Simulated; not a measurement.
# CH2N (SMILES C=[N]): UHSE06/def2-TZVPP

Aim: the energy change on altering one bond length of CH2N at UHSE06/def2-TZVPP, from 2 runs. 

The calculation is run with an electronic-structure code.

50 further runs of the same task are left out: 50 set aside as unsound or not needed.

## 1. The system as given

CH2N: 4 atoms, total charge 0, spin state doublet. As SMILES, `C=[N]`. Geometry: relaxed at PBE0-D4/def2-TZVP.

Bond lengths: C1–N2 1.237 Å, C1–H3 1.099 Å, C1–H4 1.099 Å. Angles: N2–C1–H3 121.4°, N2–C1–H4 121.4°, H3–C1–H4 117.1°.

## 2. A single-point energy at UHSE06/def2-TZVPP

job.yaml

```yaml
crystal:
  periodic: [false, false, false]
  atoms:
    - symbol: C
      position_ang: [-0.013600, -0.011010, -0.014470]
    - symbol: N
      position_ang: [0.727340, 0.588370, 0.773760]
    - symbol: H
      position_ang: [-0.870960, 0.487800, -0.486820]
    - symbol: H
      position_ang: [0.157230, -1.065160, -0.272460]
basis:
  gaussian: {orbitals: def2-TZVPP}
total_charge: 0
magnetization: {spin_polarized: true, initial_magnetization: 1}
hamiltonian: {xc: {name: HSE06}}
accuracy: high
output: {orbitals: {seedname: orbitals}}
```

Run with:

```
$ dft run job.yaml --threads 1 --pin off --max-ram 3480MiB --events-out events.jsonl --progress --plain --runs-dir runs
```

What it wrote:

```text
Warning: RAYON_NUM_THREADS=1 ignored (pool sized by the plan → 1); use --threads N
Functional definition: HSE06
  name "HSE06"
  parameter a = 0.25
  parameter omega = 0.11/bohr
  exchange = pbe_x - a*pbe_x_sr(omega) + a*exact_x_sr(omega)
  correlation = pbe_c
1485 factors; integrals over basis functions are off by at most 3.7e-9 eV
61 factors; integrals over basis functions are off by at most 1.3e-9 eV
mean field evaluation 1: about -2552.2260 eV, gradient 2.5e1 eV
mean field evaluation 2: about -2551.6889 eV, gradient 2.7e1 eV
mean field evaluation 4: about -2555.0973 eV, gradient 2.0e0 eV
mean field evaluation 8: about -2555.1186 eV, gradient 1.1e-1 eV
mean field evaluation 16: about -2555.1191 eV, gradient 5.3e-5 eV
mean field -2555.11907554 eV, -93.8988941042 hartree, gradient 2.3e-8 eV, S^2 0.762225; 0 other end points of the search recorded, 0 dependent functions left out
reference -2555.11907802 eV, -93.8988941952 hartree; 8, 7 occupied and 82, 83 virtual orbitals, 1485 factors
Total energy: -2555.11907802 eV, -93.8988941952 hartree
```

Run time: 4.2 s. Hardware: 1 thread of Arm Neoverse V2, shared host; peak memory 0.22 GiB.

## 3. The distorted shape at the same level

in.yaml

```yaml
crystal:
  periodic: [false, false, false]
  atoms:
    - {symbol: C, position_ang: [-0.902756, -0.730288, -0.960375]}
    - {symbol: N, position_ang: [0.727340, 0.588370, 0.773760]}
    - {symbol: H, position_ang: [-1.760116, -0.231478, -1.432725]}
    - {symbol: H, position_ang: [-0.731926, -1.784438, -1.218365]}
basis:
  gaussian:
    orbitals: def2-TZVPP
magnetization:
  spin_polarized: true
  initial_magnetization: 1
hamiltonian:
  xc: hse06
accuracy: high
output: {orbitals: {seedname: orbitals}}
```

Run with:

```
$ dft run in.yaml --threads 1 --pin off --max-ram 3480MiB --events-out events.jsonl --progress --plain --runs-dir runs
```

What it wrote:

```text
Warning: RAYON_NUM_THREADS=1 ignored (pool sized by the plan → 1); use --threads N
Functional definition: HSE06
  name "HSE06"
  parameter a = 0.25
  parameter omega = 0.11/bohr
  exchange = pbe_x - a*pbe_x_sr(omega) + a*exact_x_sr(omega)
  correlation = pbe_c
1391 factors; integrals over basis functions are off by at most 6.1e-9 eV
72 factors; integrals over basis functions are off by at most 1.4e-9 eV
mean field evaluation 1: about -2530.0167 eV, gradient 5.3e1 eV
mean field evaluation 2: about -2413.3424 eV, gradient 1.3e2 eV
mean field evaluation 4: about -2538.6419 eV, gradient 3.4e1 eV
mean field evaluation 8: about -2548.5436 eV, gradient 5.4e-1 eV
mean field evaluation 16: about -2548.5463 eV, gradient 2.6e-3 eV
mean field evaluation 32: about -2548.5462 eV, gradient 1.2e-1 eV
mean field -2548.54632914 eV, -93.6573501291 hartree, gradient 7.6e-8 eV, S^2 2.601070; 1 other end points of the search recorded, 0 dependent functions left out
reference -2548.54633206 eV, -93.6573502363 hartree; 8, 7 occupied and 82, 83 virtual orbitals, 1391 factors
Total energy: -2548.54633206 eV, -93.6573502363 hartree
```

Run time: 5.1 s. Hardware: 1 thread of Arm Neoverse V2, shared host; peak memory 0.21 GiB.

## 4. Outcome

At UHSE06/def2-TZVPP:

```
                                                         quantity         value
                                        first shape: total energy  -93.89889 Eh
                  first shape: HOMO energy (highest over α and β)      -7.37 eV
                   first shape: LUMO energy (lowest over α and β)      -2.71 eV
                                                first shape: ⟨S²⟩         0.762
                                    distorted shape: total energy  -93.65735 Eh
              distorted shape: HOMO energy (highest over α and β)      -6.92 eV
               distorted shape: LUMO energy (lowest over α and β)      -2.69 eV
                                            distorted shape: ⟨S²⟩         2.601
energy change with the C1–N2 bond stretched from 1.237 to 2.721 Å      6.573 eV
```

What this shows: With the C1–N2 bond stretched from 1.237 to 2.721 Å the energy rises by 6.57 eV (634 kJ/mol). The first shape isn't relaxed at this level, so the change isn't measured from a minimum. ⟨S²⟩ (distorted shape) is 2.60 where a pure doublet has 0.75: the reference is spin-contaminated.
